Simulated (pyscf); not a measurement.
Single points on ωB97X-D3(BJ)/def2-SVP structures (PySCF, gas phase). MP2 and CC: frozen core, UHF for open shells. ΔMP2 is the change of the MP2 total energy from the triple- to the quadruple-zeta basis.

Q: H₃C–CH₂–OH₂⁺ → H₃O⁺ + H₂C=CH₂
Surface: singlet. Broken: C–O, C–H. Formed: H–O. Give ΔE‡ and ΔE from CCSD(T)/def2-TZVPP + ΔMP2(QZVPP), relative to the reactant's lowest minimum found.

A: ΔE‡ = 25.4 kcal/mol, ΔE = +34.6 kcal/mol. Zero-point energy shifts the barrier by -4.7 kcal/mol. It is an elimination, with an imaginary mode of 437i cm⁻¹. On the reactant side the descent ends at a near-eclipsed geometry of protonated ethanol, not shown to be a minimum (it may be a stationary point of the rotation about C–C), 4.4 kcal/mol over the lowest minimum found and 20.9 kcal/mol under the saddle at ωB97X-D3(BJ). On the product side the descent ends in a bound adduct, 22.3 kcal/mol under the separated species and 8.0 kcal/mol under the saddle at ωB97X-D3(BJ)/def2-TZVP. At CCSD(T) the saddle lies under the separated products, which points to a path from their complex (located at ωB97X-D3(BJ) alone), and parting the products costs more than the saddle. This is the saddle that the search found; another between the same sides may lie lower. The CCSD(T) − MP2 part came from the unnamed code, without density fitting, on the same reference.
